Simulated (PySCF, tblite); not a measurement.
**Complex of 2 × ammonia and formamide**

A gas-phase complex of 2 × ammonia and formamide; neutral, singlet. The structure comes from a short search (6 tight-binding starts) and was relaxed by PBE0-D3(BJ)/def2-SVPD; another way of binding may lie lower. No frequency run checks that it is a minimum.

| part | name | SMILES | atoms | charge | multiplicity |
| --- | --- | --- | --- | --- | --- |
| 1 | ammonia | N | 1–4 | 0 | 1 |
| 2 | ammonia | N | 5–8 | 0 | 1 |
| 3 | formamide | NC=O | 9–14 | 0 | 1 |

```xyz
14

N    -0.094    0.994   -0.370
H     0.308    0.334   -1.045
H    -1.060    1.155   -0.640
H     0.394    1.877   -0.485
N     0.760   -0.977    1.747
H    -0.016   -1.379    2.267
H     1.397   -0.577    2.430
H     0.385   -0.201    1.179
N     1.875   -2.530   -0.445
C     1.742   -2.120   -1.712
O     1.178   -1.102   -2.081
H     1.487   -1.993    0.358
H     2.363   -3.392   -0.261
H     2.210   -2.812   -2.450
```
Atom numbers follow the order of the file, from 1.

```tsv
contact	kind (by geometry)	distance (Å)	angle (°)
H12···N5	hydrogen bond	1.868	178
H2···O11	hydrogen bond	1.973	170
H8···N1	hydrogen bond	2.014	163
```

Interaction energies are complex less parts, with the parts frozen as they stand in it; counterpoise-corrected, in kcal/mol (PySCF).

**Question.** Give the interaction energy at each level run.

**Answer.** 
```json
{"level": "wB97M-D3(BJ)/def2-SVPD", "interaction": "-17.19", "superposition error removed": "-2.46"}
{"level": "PBE0-D3(BJ)/def2-SVPD", "interaction": "-18.90", "superposition error removed": "-2.37"}
```

**Question.** What holds them together? Decompose the wB97M-D3(BJ)/def2-SVPD energy: frozen parts, their antisymmetrised product, then relaxation.

**Answer.** electrostatic -31.8, Pauli repulsion +33.1, orbital relaxation -18.0, dispersion correction -3.0 kcal/mol, which sum to the value before the counterpoise correction; the Pauli term holds the exchange-correlation of the frozen density too. Of the attraction, 60 % is electrostatic, 34 % is orbital relaxation, 6 % is dispersion correction.

The parts were also relaxed and run alone, at the levels used for the complex: shieldings by PBE0/pcSseg-1.

Values alone: N9–H12 bond (Å): 1.011; shielding of H12 (ppm): 26.95; shielding of N5 (ppm): 266.6; shielding of H2 (ppm): 31.64; shielding of O11 (ppm): -105.6.

**Question.** What does binding change?

**Answer.** 
| property | alone | in the complex | change |
| --- | --- | --- | --- |
| N9–H12 bond (Å) | 1.011 | 1.041 | +0.030 |
| shielding of H12 (ppm) | 26.95 | 20.10 | -6.85 |
| shielding of N5 (ppm) | 266.6 | 243.9 | -22.7 |
| shielding of H2 (ppm) | 31.64 | 27.66 | -3.98 |
| shielding of O11 (ppm) | -105.6 | -56.0 | +49.7 |

Timing: 4 timed runs behind this (inputs of 14 atoms) took 7.7 to 29 s of wall time each, on one thread of AMD EPYC 9R45. For example: PBE0/pcSseg-1 NMR shielding in PySCF, 7.7 s. The hosts were shared with other jobs, which can slow a run.
